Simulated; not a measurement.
Input file for the program: R-revPBE/def2-TZVPPD on H2O (SMILES O). Files ending in .json are basis or fitting sets from the Basis Set Exchange.

Input:
```yaml
crystal:
  periodic: [false, false, false]
  atoms:
    - {symbol: O, position_ang: [0.10057976, 0.11061062, 2.99652586]}
    - {symbol: H, position_ang: [0.84536057, -0.50681310, 2.97044477]}
    - {symbol: H, position_ang: [-0.64738117, -0.36728097, 3.38221491]}
basis:
  gaussian:
    orbitals: def2-TZVPPD.json
hamiltonian:
  xc: {name: revPBE}
scf: {lower_state_search: off}
```

The head of its log:

```
WARN dft: RAYON_NUM_THREADS=1 ignored (pool sized by the plan → 1); use --threads N
Functional definition: revPBE
these checks for a lower state are left out or cut short: stability, starts, cluster_reference, orbital_swaps, neighbouring_geometries, increment
integrals: 0.01 GiB planned
302 factors; their error is unknown
mean field: 0.11 GiB planned
mean field evaluation 1: about -2074.6751 eV, gradient 5.9e1 eV
mean field evaluation 2: about -2044.8622 eV, gradient 1.3e2 eV
```

Predict the final total energy.

-76.4437 hartree.
